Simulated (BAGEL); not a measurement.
# RI-MP2/cc-pVDZ (density fitting with cc-pvqz-jkfit) run of C3HF3 (3,3,3-trifluoroprop-1-yne)

What is the energy change on altering one bond length of C3HF3 (3,3,3-trifluoroprop-1-yne) at RI-MP2/cc-pVDZ (density fitting with cc-pvqz-jkfit)? 

The calculation is run with BAGEL 1.2.2.

6 further runs of the same task are left out: 6 that didn't finish. Runs told in other sessions of the task aren't counted.

### 1 The system as given

C3HF3 has 7 atoms, charge 0, and is taken as a singlet. SMILES: `C#CC(F)(F)F`. The coordinates come from a PBE0-D4/def2-TZVP relaxation.

Bond lengths: C1–C2 1.195 Å, C2–C3 1.461 Å, C3–F4 1.335 Å, C3–F5 1.335 Å, C3–F6 1.335 Å, C1–H7 1.066 Å. Angles: C1–C2–C3 180.0°, C2–C3–F4 111.2°, C2–C3–F5 111.2°, C2–C3–F6 111.2°, F4–C3–F5 107.7°, F4–C3–F6 107.7°, F5–C3–F6 107.7°, C2–C1–H7 180.0°.

### 2 A single-point energy at RI-MP2/cc-pVDZ (density fitting with cc-pvqz-jkfit)

The input, job.json:

```json
{ "bagel" : [

{
  "title" : "molecule",
  "basis" : "cc-pvdz.json",
  "df_basis" : "cc-pvqz-jkfit",
  "angstrom" : true,
  "geometry" : [
    { "atom" : "C", "xyz" : [       1.240120,      -1.224310,       0.056870 ] },
    { "atom" : "C", "xyz" : [       0.389860,      -0.384860,       0.017830 ] },
    { "atom" : "C", "xyz" : [      -0.649470,       0.641190,      -0.029790 ] },
    { "atom" : "F", "xyz" : [      -1.829820,       0.117340,      -0.368360 ] },
    { "atom" : "F", "xyz" : [      -0.353670,       1.586810,      -0.924540 ] },
    { "atom" : "F", "xyz" : [      -0.794980,       1.236310,       1.156350 ] },
    { "atom" : "H", "xyz" : [       1.997970,      -1.972480,       0.091640 ] }
  ]
},

{ "title" : "hf" },

{ "title" : "mp2", "ncore" : 6 }

]}
```

The basis set cc-pVDZ is read from a file made from the Basis Set Exchange's data (not shown).

Launch:

```
$ BAGEL_NUM_THREADS=1 BAGEL job.json > job.out
```

Log:

```text
* using 1 threads per process

  ===============================================================
  ===============================================================

  *** Geometry ***

  { "atom" : "C", "xyz" : [      2.343487,     -2.313611,      0.107469 ] },
  { "atom" : "C", "xyz" : [      0.736729,     -0.727280,      0.033694 ] },
  { "atom" : "C", "xyz" : [     -1.227320,      1.211673,     -0.056295 ] },
  { "atom" : "F", "xyz" : [     -3.457859,      0.221740,     -0.696100 ] },
  { "atom" : "F", "xyz" : [     -0.668339,      2.998636,     -1.747127 ] },
  { "atom" : "F", "xyz" : [     -1.502294,      2.336287,      2.185185 ] },
  { "atom" : "H", "xyz" : [      3.775616,     -3.727447,      0.173175 ] },

  Number of auxiliary basis functions:      687

  Since a DF basis is specified, we compute 2- and 3-index integrals:
    o Being stored without compression. Storage requirement is 0.044 GB

  Number of basis functions:       89
  Number of electrons      :       46

    * METHOD: MOLECULE                             0.51

  *** RHF ***

  === Nuclear Repulsion ===
   231.0214861745

      * DIIS with orbital gradients will be used.

  === RHF iteration (cc-pvdz.json) ===
      0       -412.17909696          0.01899895           0.12
      1       -412.35746062          0.01298279           0.12
      2       -412.45177776          0.00172121           0.12
      3       -412.45361940          0.00093103           0.11
      4       -412.45415847          0.00011979           0.11
      5       -412.45417294          0.00003516           0.12
      6       -412.45417474          0.00001310           0.12
      7       -412.45417503          0.00000259           0.12
      8       -412.45417503          0.00000086           0.12
      9       -412.45417503          0.00000034           0.12
     10       -412.45417503          0.00000014           0.11
     11       -412.45417503          0.00000003           0.11
     12       -412.45417503          0.00000001           0.11
    * SCF iteration converged.

    * Permanent dipole moment:
           (   -0.740844,     0.731384,    -0.033974) a.u.

    * METHOD: HF                                   1.72

  *** RHF ***

  === Nuclear Repulsion ===
   231.0214861745

      * DIIS with orbital gradients will be used.

  === RHF iteration (cc-pvdz.json) ===
      0       -412.45417503          0.00000000           0.12
    * SCF iteration converged.

    * Permanent dipole moment:
           (   -0.740844,     0.731385,    -0.033974) a.u.

  === DF-MP2 calculation ===

    * freezing 6 orbitals
    * 3-index integral transformation done
    * assembly done

      MP2 correlation energy:   -0.9301121458      0.11

      MP2 total energy:       -413.3842871805

    * METHOD: MP2                                  0.36

  ===============================================================
```

Wall time 2.7 s (1 thread of Arm Neoverse V1, shared host); peak memory 0.16 GiB.

### 3 The distorted shape

The input, input.json:

```json
{ "bagel": [

{
  "title": "molecule",
  "basis": "cc-pvdz.json",
  "df_basis": "cc-pvqz-jkfit",
  "angstrom": true,
  "geometry": [
    { "atom": "C", "xyz": [    1.283771,   -1.402836,   -0.298953 ] },
    { "atom": "C", "xyz": [    0.433511,   -0.563386,   -0.337993 ] },
    { "atom": "C", "xyz": [   -0.605819,    0.462664,   -0.385613 ] },
    { "atom": "F", "xyz": [   -1.786169,   -0.061186,   -0.724183 ] },
    { "atom": "F", "xyz": [   -0.310019,    1.408284,   -1.280363 ] },
    { "atom": "F", "xyz": [   -0.794980,    1.236310,    1.156350 ] },
    { "atom": "H", "xyz": [    2.041621,   -2.151006,   -0.264183 ] }
  ]
},
{
  "title": "hf"
},
{
  "title": "mp2",
  "ncore": 6
}

]}
```

The basis set cc-pVDZ is read from a file made from the Basis Set Exchange's data (not shown).

Launch:

```
$ BAGEL_NUM_THREADS=1 BAGEL input.json > input.out
```

Log:

```text
* using 1 threads per process

  ===============================================================
  ===============================================================

  *** Geometry ***

  { "atom" : "C", "xyz" : [      2.425976,     -2.650976,     -0.564939 ] },
  { "atom" : "C", "xyz" : [      0.819217,     -1.064645,     -0.638714 ] },
  { "atom" : "C", "xyz" : [     -1.144832,      0.874308,     -0.728703 ] },
  { "atom" : "F", "xyz" : [     -3.375370,     -0.115625,     -1.368508 ] },
  { "atom" : "F", "xyz" : [     -0.585851,      2.661271,     -2.419535 ] },
  { "atom" : "F", "xyz" : [     -1.502294,      2.336287,      2.185185 ] },
  { "atom" : "H", "xyz" : [      3.858105,     -4.064812,     -0.499234 ] },

  Number of auxiliary basis functions:      687

  Since a DF basis is specified, we compute 2- and 3-index integrals:
    o Being stored without compression. Storage requirement is 0.044 GB

  Number of basis functions:       89
  Number of electrons      :       46

    * METHOD: MOLECULE                             0.52

  *** RHF ***

  === Nuclear Repulsion ===
   218.4591567368

      * DIIS with orbital gradients will be used.

  === RHF iteration (cc-pvdz.json) ===
      0       -412.02377829          0.02120388           0.12
      1       -412.18033808          0.01758623           0.12
      2       -412.37344065          0.00205486           0.12
      3       -412.37669235          0.00103448           0.12
      4       -412.37756587          0.00018443           0.12
      5       -412.37761856          0.00007567           0.12
      6       -412.37762915          0.00003657           0.12
      7       -412.37763163          0.00001171           0.12
      8       -412.37763183          0.00000417           0.12
      9       -412.37763184          0.00000202           0.12
     10       -412.37763185          0.00000094           0.12
     11       -412.37763185          0.00000023           0.12
     12       -412.37763185          0.00000013           0.12
     13       -412.37763185          0.00000007           0.11
     14       -412.37763185          0.00000003           0.12
     15       -412.37763185          0.00000002           0.12
     16       -412.37763185          0.00000001           0.12
     17       -412.37763185          0.00000000           0.12
    * SCF iteration converged.

    * Permanent dipole moment:
           (   -0.911485,     1.142079,     0.598188) a.u.

    * METHOD: HF                                   2.37

  *** RHF ***

  === Nuclear Repulsion ===
   218.4591567368

      * DIIS with orbital gradients will be used.

  === RHF iteration (cc-pvdz.json) ===
      0       -412.37763185          0.00000000           0.12
    * SCF iteration converged.

    * Permanent dipole moment:
           (   -0.911485,     1.142079,     0.598189) a.u.

  === DF-MP2 calculation ===

    * freezing 6 orbitals
    * 3-index integral transformation done
    * assembly done

      MP2 correlation energy:   -0.9518912570      0.11

      MP2 total energy:       -413.3295231079

    * METHOD: MP2                                  0.36

  ===============================================================
```

Wall time 3.6 s (1 thread of Arm Neoverse V1, shared host); peak memory 0.16 GiB.

### 4 Outcome

At RI-MP2/cc-pVDZ (density fitting with cc-pvqz-jkfit), 6 core orbitals frozen:

| quantity | value |
| --- | --- |
| first shape: total energy | -413.38429 Eh |
| first shape: correlation energy (6 core orbitals frozen) | -930.1 mEh |
| distorted shape: total energy | -413.32952 Eh |
| distorted shape: correlation energy (6 core orbitals frozen) | -951.9 mEh |
| energy change with the C3–F6 bond stretched from 1.335 to 1.735 Å | 1.490 eV |

In words: With the C3–F6 bond stretched from 1.335 to 1.735 Å the energy rises by 1.49 eV (144 kJ/mol). The first shape isn't relaxed at this level, so the change isn't measured from a minimum.
